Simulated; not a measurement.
Start from `F/C=C(\F)CF` and change one atom or group (the configuration at the double bond changes too) to get `C/C(F)=C\F`.

PBE0-D4/def2-TZVP geometries, multiplicity 1. Each molecule was computed in one conformer, which needn't be the lowest.

```json
{"property": "HOMO–LUMO gap (B3LYP/def2-TZVPP) / eV", "`F/C=C(\\F)CF`": "7.39"}
{"property": "HOMO–LUMO gap (PBE0/def2-TZVPP) / eV", "`F/C=C(\\F)CF`": "7.88"}
{"property": "LUMO energy (B3LYP/def2-TZVPP) / eV", "`F/C=C(\\F)CF`": "0.09"}
{"property": "zero-point energy (PBE0-D4/def2-TZVP) / kJ/mol", "`F/C=C(\\F)CF`": "153.2"}
{"property": "LUMO energy (PBE/def2-TZVPP) / eV", "`F/C=C(\\F)CF`": "-0.62"}
{"property": "LUMO energy (PBE0/def2-TZVPP) / eV", "`F/C=C(\\F)CF`": "0.39"}
```

(1) Give the same properties after the change, and the shifts. (Best estimate.)

Results:

(1) Computed: 
```csv
property,`C/C(F)=C\F`,shift
HOMO–LUMO gap (B3LYP/def2-TZVPP) / eV,7.21,-0.18
HOMO–LUMO gap (PBE0/def2-TZVPP) / eV,7.70,-0.18
LUMO energy (B3LYP/def2-TZVPP) / eV,0.27,0.18
zero-point energy (PBE0-D4/def2-TZVP) / kJ/mol,170.6,17.4
LUMO energy (PBE/def2-TZVPP) / eV,-0.45,0.17
LUMO energy (PBE0/def2-TZVPP) / eV,0.56,0.17
```

With PBE0 the HOMO rises by 0.36 eV and the LUMO rises by 0.17 eV, so the gap narrows by about 0.19 eV. PBE moves the HOMO by 0.34 eV and ωB97M-V by 0.36 eV.

B3LYP here is the variant with VWN-RPA as its local correlation; programs differ in this.

Positive LUMOs are unbound, so they and the gaps depend on the basis.

Wall times of runs on species here (9 atoms): PBE0-D4/def2-TZVPP single point (2 runs), 2.2 to 2.6 s each; B97M-V/def2-TZVPP single point (2 runs), 6.5 to 7.5 s each; wB97M-V/def2-TZVPP single point (2 runs), 8 to 8.5 s each; PBE0-D4/def2-TZVP relaxation (2 runs), 16 to 21 s each; PBE0-D4/def2-TZVP vibrational analysis (2 runs), 1.8 min each. They ran on 2 to 4 threads of Arm Neoverse V1 (where recorded). Some hosts were shared with other jobs. The program was a development build.
